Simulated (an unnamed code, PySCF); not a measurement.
System: chloroboronic acid, sum formula H$_{2}$BO$_{2}$Cl, charge 0, multiplicity 1. SMILES: OB(Cl)O
Structure (B3LYP-D3(BJ)/def2-TZVP (unnamed code) minimum search):
```xyz
6

B      0.0685    -0.4158    -0.0765
Cl    -0.2146     1.3021     0.2396
O      1.3650    -0.8133    -0.1844
O     -1.0319    -1.2077    -0.1874
H      1.5072    -1.7491    -0.3562
H     -0.8663    -2.1397    -0.3592
```
Charge 0, spin multiplicity 1.


Wanted: enthalpy of formation at 298 K (from the atomisation energy, B3LYP-D3(BJ)/def2-TZVP harmonic zero-point and thermal terms from the unnamed code, and the atoms' enthalpies of formation in the G2/97 table, which holds older values for B and Si; no spin-orbit terms, and no core term in the frozen-core levels), in kcal/mol. Correlated levels leave the core frozen unless marked. Open shells are spin-unrestricted. Spin-orbit coupling is left out. No relativistic terms. The coupled-cluster limit lacks core correlation, which all-electron functionals hold. CBS marks a two-point X^-3 extrapolation of the correlation energy; Hartree-Fock from the larger set.

```tsv
level	program	enthalpy of formation at 298 K (kcal/mol)
HF-D4/def2-TZVPD	PySCF + dftd4	-29.9
PBE-D3(BJ)/def2-TZVPD	unnamed code + dftd3	-203.0
PBE-D4/def2-TZVPD	unnamed code + dftd4	-203.1
BHLYP-D4/def2-TZVPD	unnamed code + dftd4	-159.9
TPSSh-D4/def2-TZVPD	PySCF + dftd4	-176.7
HSE06-D3(BJ)/def2-TZVPD	unnamed code + dftd3	-186.8
CAM-B3LYP/def2-TZVPD	unnamed code	-186.6
```

Estimate the value at CCSD(T)/CBS(cc-pV(T+d)Z,cc-pV(Q+d)Z) as computed with the unnamed code.

-188.9 kcal/mol, so CAM-B3LYP/def2-TZVPD differs from it by 2.3 kcal/mol.
